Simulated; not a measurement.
Input file:

```yaml
crystal:
  periodic: [false, false, false]
  atoms:
    - {symbol: Cu, position_ang: [0.000000, 0.000000, 1.648800]}
    - {symbol: N, position_ang: [0.000000, 0.000000, -0.279900]}
    - {symbol: N, position_ang: [0.000000, 0.000000, -1.368900]}
basis:
  gaussian: {orbitals: def2-SVP}
total_charge: 1
magnetization: {spin_polarized: false}
correlation: {method: ccsd, electrons: outside_noble_gas}
accuracy: high
```

```sh
$ dft run in.yaml --threads 1 --pin off --events-out ev --progress --plain --max-ram 2393MiB
```

Log:

```
1217 factors; integrals over basis functions are off by at most 4.6e-9 eV
mean field evaluation 1: about -47536.8918 eV, gradient 7.9e1 eV
mean field evaluation 2: about -47537.4562 eV, gradient 7.9e1 eV
mean field evaluation 4: about -47547.0675 eV, gradient 3.2e0 eV
mean field evaluation 8: about -47547.1689 eV, gradient 2.9e-1 eV
mean field evaluation 16: about -47547.1694 eV, gradient 1.3e-8 eV
mean field -47547.16937176 eV, -1747.3262457834 hartree, gradient 2.7e-8 eV, S^2 0.000000; 0 other end points of the search recorded, 0 dependent functions left out
11 core orbitals not correlated: weight in the atoms' cores, before any rotation towards them, 1.000 or more for the frozen orbitals, at most 0.000 for the correlated occupied ones
reference -47547.16937176 eV, -1747.3262457834 hartree; 10, 10 occupied and 38, 38 virtual orbitals, 1217 factors
second order -16.14733488 eV of doubles, -0.00000000 eV of singles
cycle   1  -14.51153475 eV  change     1.6e0 eV  update   1.4e-1
cycle   2  -15.14745912 eV  change   -6.4e-1 eV  update   6.3e-2
cycle   3  -15.26801140 eV  change   -1.2e-1 eV  update   2.4e-2
cycle   4  -15.29441786 eV  change   -2.6e-2 eV  update   1.2e-2
cycle   5  -15.29110659 eV  change    3.3e-3 eV  update   6.8e-3
cycle   6  -15.29475873 eV  change   -3.7e-3 eV  update   4.1e-3
cycle   7  -15.29452698 eV  change    2.3e-4 eV  update   2.0e-3
cycle   8  -15.29275967 eV  change    1.8e-3 eV  update   1.0e-3
cycle   9  -15.29250944 eV  change    2.5e-4 eV  update   3.7e-4
cycle  10  -15.29278046 eV  change   -2.7e-4 eV  update   1.9e-4
cycle  11  -15.29265498 eV  change    1.3e-4 eV  update   1.0e-4
cycle  12  -15.29263650 eV  change    1.8e-5 eV  update   3.4e-5
cycle  13  -15.29266453 eV  change   -2.8e-5 eV  update   1.5e-5
cycle  14  -15.29267588 eV  change   -1.1e-5 eV  update   4.1e-6
cycle  15  -15.29267380 eV  change    2.1e-6 eV  update   1.9e-6
cycle  16  -15.29267674 eV  change   -2.9e-6 eV  update   7.2e-7
cycle  17  -15.29267644 eV  change    3.0e-7 eV  update   4.0e-7
cycle  18  -15.29267625 eV  change    1.9e-7 eV  update   1.5e-7
cycle  19  -15.29267624 eV  change    5.4e-9 eV  update   5.7e-8
cycle  20  -15.29267729 eV  change   -1.0e-6 eV  update   1.1e-7
cycle  21  -15.29267705 eV  change    2.4e-7 eV  update   3.6e-8
cycle  22  -15.29267714 eV  change   -8.2e-8 eV  update   1.9e-8
cycle  23  -15.29267715 eV  change   -9.4e-9 eV  update   8.0e-9
cycle  24  -15.29267714 eV  change    5.5e-9 eV  update   2.8e-9
cycle  25  -15.29267714 eV  change   -1.5e-9 eV  update   1.2e-9
Total energy: -47562.46204891 eV, -1747.8882413026 hartree
```

Ran on 1 thread of Arm Neoverse V1, shared host: 2.4 s wall, 0.17 GiB peak host memory.
